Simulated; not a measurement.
An input meant for the cluster P₃ (charge 0, doublet).

```yaml
crystal:
  periodic: [false, false, false]
  atoms:
    - {symbol: P, position_ang: [0.341336, 1.060607, 0.328272]}
    - {symbol: P, position_ang: [-1.184239, -0.333686, 0.256798]}
    - {symbol: P, position_ang: [0.842903, -0.726931, -0.585070]}
basis:
  gaussian: {orbitals: ANO-RCC-VTZP}
magnetization: {spin_polarized: true, initial_magnetization: 5}
hamiltonian: {xc: {name: PBE}, dispersion: d3bjatm}
output: {forces: true}
```

```sh
$ dft run in.yaml --threads 4 --pin off --events-out ev --progress --plain --max-ram 3916MiB
```

Output, abridged:

```
Functional definition: PBE
987 factors; their error is unknown
mean field evaluation 1: about -27912.9617 eV, gradient 1.7e1 eV
mean field evaluation 2: about -27908.5776 eV, gradient 2.9e1 eV
mean field evaluation 4: about -27914.9274 eV, gradient 3.7e0 eV
mean field evaluation 8: about -27915.0285 eV, gradient 1.1e-1 eV
mean field evaluation 16: about -27914.9599 eV, gradient 4.8e-4 eV
mean field evaluation 32: about -27913.3093 eV, gradient 5.6e0 eV
mean field evaluation 64: about -27914.9599 eV, gradient 5.2e-5 eV
mean field evaluation 96: about -27914.9462 eV, gradient 5.7e-1 eV
mean field -27914.95985665 eV, -1025.8558532927 hartree, gradient 4.4e-5 eV, S^2 8.756692; 10 other end points of the search recorded, 0 dependent functions left out
reference -27914.95991003 eV, -1025.8558552544 hartree; 25, 20 occupied and 77, 82 virtual orbitals, 987 factors
Total energy: -27915.08450921 eV, -1025.8604341894 hartree
Relativity: scalar
Atom 0 at     0.341336     1.060607     0.328272 Å, force     0.923377     2.840046     0.875897 eV/Å
Atom 1 at    -1.184239    -0.333686     0.256798 Å, force    -4.337923    -0.675423     1.168778 eV/Å
Atom 2 at     0.842903    -0.726931    -0.585070 Å, force     3.414546    -2.164622    -2.044675 eV/Å
Dipole moment:     0.012010     0.037627     0.011679 e Å
```

(1) Something in this input is off. What?

## Answers

(1) The spin is set far too high (5 unpaired electrons typed, 1 in the doublet as meant). Self-consistency was reached. The result belongs to that input, not to the species as meant.

Timing: the calculation behind this (3 atoms in its input) needed 18 s on 4 threads of Intel Xeon at 2.5 GHz. The host was shared with other jobs. The program was a development build.
